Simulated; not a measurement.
Job for the program: R-PBE/def2-TZVPPD on H2O (SMILES O). Files ending in .json are basis or fitting sets from the Basis Set Exchange.

Input:
```yaml
crystal:
  periodic: [false, false, false]
  atoms:
    - {symbol: O, position_ang: [0.94141999, 0.08063314, 2.47672263]}
    - {symbol: H, position_ang: [0.57033749, -0.79574738, 2.65206878]}
    - {symbol: H, position_ang: [0.30577096, 0.73560710, 2.79757694]}
basis:
  gaussian:
    orbitals: def2-TZVPPD.json
hamiltonian:
  xc: {name: PBE}
scf: {lower_state_search: off}
```

Program output:

```
WARN dft: RAYON_NUM_THREADS=1 ignored (pool sized by the plan → 1); use --threads N
Functional definition: PBE
these checks for a lower state are left out or cut short: stability, starts, cluster_reference, orbital_swaps, neighbouring_geometries, increment
integrals: 0.01 GiB planned
302 factors; their error is unknown
mean field: 0.11 GiB planned
mean field evaluation 1: about -2072.8475 eV, gradient 6.0e1 eV
mean field evaluation 2: about -2042.6128 eV, gradient 1.3e2 eV
mean field evaluation 4: about -2078.4994 eV, gradient 1.1e0 eV
mean field evaluation 8: about -2078.4985 eV, gradient 1.9e-2 eV
mean field -2078.49847442 eV, -76.3834100781 hartree, gradient 5.9e-6 eV, S^2 0.000000; 0 other end points of the search recorded, 0 dependent functions left out
reference -2078.49851419 eV, -76.3834115397 hartree; 5, 5 occupied and 69, 69 virtual orbitals, 302 factors
Total energy: -2078.49851419 eV, -76.3834115397 hartree
Checks for a lower state left out: stability, starts, cluster_reference, orbital_swaps, neighbouring_geometries, increment
```

The run converged.

Cost: around 0.4 core-seconds (rough).
